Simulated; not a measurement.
Species: methylenecyclopropane, C4H6, charge 0, multiplicity 1. 
Structure (B3LYP-D3(BJ)/def2-TZVP minimum search):
```xyz
10

C     -0.0001    -0.0010     0.3152
C     -0.0109    -0.7656    -0.9306
C      0.0114     0.7712    -0.9260
C     -0.0005    -0.0049     1.6307
H     -0.9288    -1.2554    -1.2350
H      0.8927    -1.2818    -1.2345
H      0.9296     1.2628    -1.2268
H     -0.8919     1.2893    -1.2273
H     -0.0141    -0.9321     2.1913
H      0.0127     0.9188     2.1969
```

Quantity: vertical triplet-singlet gap (E(triplet) - E(singlet); each state is the SCF solution reached for its spin), in kcal/mol. Cores are frozen in the correlated levels unless marked. Open shells are spin-unrestricted. No spin-orbit coupling. Non-relativistic. 

| level | program | vertical triplet-singlet gap (kcal/mol) |
|---|---|---|
| RI-HF/aug-cc-pVTZ | unnamed code | 80.3 |
| SVWN5/def2-TZVPD | unnamed code | 108.3 |
| r2SCAN/def2-TZVPD | unnamed code | 95.0 |
| B3LYP/def2-TZVPD | unnamed code | 101.4 |
| PBE0/def2-TZVPD | unnamed code | 98.1 |
| BHLYP/def2-TZVPD | unnamed code | 97.2 |
| wB97M-V/def2-TZVPD | unnamed code | 105.1 |
| wB97X-V/def2-TZVPD | unnamed code | 104.3 |
| B2PLYP/def2-TZVPD | unnamed code | 103.6 |
| MP2/aug-cc-pVDZ | unnamed code | 108.5 |
| RI-MP2/aug-cc-pVTZ | unnamed code | 108.7 |
| SCS-MP2/aug-cc-pVDZ | unnamed code | 109.2 |
| CCSD/aug-cc-pVDZ | unnamed code | 102.9 |
| CCSD(T)/aug-cc-pVDZ | unnamed code | 105.4 |
